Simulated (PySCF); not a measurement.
The vertical singlet excitations below were computed for one of the candidates. The calculation used PySCF 2.14.0, density-fitted response routines, TDDFT CAM-B3LYP/def2-SVPD, vertical, gas phase, core orbitals frozen in the response. Geometries: GFN2-xTB, one conformer each.

```csv
state,E (eV),f,"main configurations (H = HOMO, L = LUMO)"
S1,6.39,0.098,H→L (92%)
S2,6.42,0.0060,H-2→L (96%)
S3,7.14,0.0032,H→L+1 (93%)
S4,7.29,0.021,"H-1→L (67%), H→L+4 (27%)"
S5,7.95,0.0059,H→L+2 (87%)
S6,8.06,0.0011,"H→L+3 (79%), H→L+5 (9%)"
S7,8.32,0.430,"H→L+4 (66%), H-1→L (25%)"
S8,8.46,0.0073,"H-1→L+1 (74%), H-1→L+3 (15%)"
```

Triplets computed (Tamm–Dancoff): 4.24, 5.31, 5.48 eV.

Orbital energies (eV): HOMO-3 -12.45, HOMO-2 -10.07, HOMO-1 -9.98, HOMO -8.82, LUMO 0.71, LUMO+1 1.20, LUMO+2 2.02.

Question: Which candidate is it? All have the formula C4H5NO.
A. `C[C@@]1(C#N)CO1`
B. `C(CC#N)(=O)C`
C. `o1cc(C)cn1`

Answer: C. Its S1 lies at 6.39 eV; the nearest of the others has S1 at 7.36 eV. S1 is HOMO→LUMO (92%). Löwdin shares by element: HOMO carbon 55% or more, nitrogen 18%, oxygen 9% (atoms not listed hold the other 18%); LUMO carbon 36% or more, nitrogen 24%, oxygen 17% (atoms not listed hold the other 22%). At the same level the other candidates give, for their lowest levels:
- `CC(=O)CC#N`: 4.52 eV (f 0.000); 7.32 eV (f 0.012); 7.57 eV (f 0.003); 7.78 eV (f 0.014); 7.97 eV (f 0.032); T1 3.94 eV; HOMO -9.55, LUMO -0.10 eV
- `C[C@@]1(C#N)CO1`: 7.36 eV (f 0.015); 7.63 eV (f 0.006); 7.87 eV (f 0.009); 8.02 eV (f 0.029); 8.31 eV (f 0.002); T1 6.17 eV; HOMO -10.34, LUMO 1.06 eV

Cost: 3 timed runs behind this (TDDFT CAM-B3LYP/def2-SVPD; inputs of 11 atoms) took 13 to 23 s of wall time each, on one thread of Intel Xeon 6975P-C or Intel Xeon Platinum 8375C. The hosts were shared with other jobs, which can slow a run.
